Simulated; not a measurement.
Reaction (substitution at a C–O bond): `C=C1C=C1OC` + `CC(O)(O)F` → `COC(C)(O)F` + `C=C1C=C1O`

Program: an electronic-structure code. Geometries: PBE0-D4/def2-TZVP. ΔE: electronic, gas phase. CCSD(T)/CBS adds triple-zeta CCSD(T) − MP2 to the extrapolated MP2 energy (def2 sets, frozen cores). Functionals use def2-TZVPP. Each species was taken in one conformer, which may not be the lowest.

Is it downhill or uphill in electronic energy at CCSD(T)/CBS, and by how much? (Estimate.)

The program gave: Uphill: ΔE = +2.4 kcal/mol.

What do these levels give: PBE-D4, PBE0-D4, ωB97M-V, PBE0, MP2/def2-QZVPP, HF/CBS(def2)? (Best estimate.)

The program gave: PBE-D4 2.5, PBE0-D4 2.3, ωB97M-V 2.1, PBE0 2.5, MP2/def2-QZVPP 2.6, HF/CBS(def2) 3.2 kcal/mol.

Largest T1 diagnostic among the species: 0.013.

Wall time of a run on species here: PBE0-D4/def2-TZVP vibrational analysis, 1.9 min. It ran on 2 threads of Arm Neoverse V2. Shared host; development build.
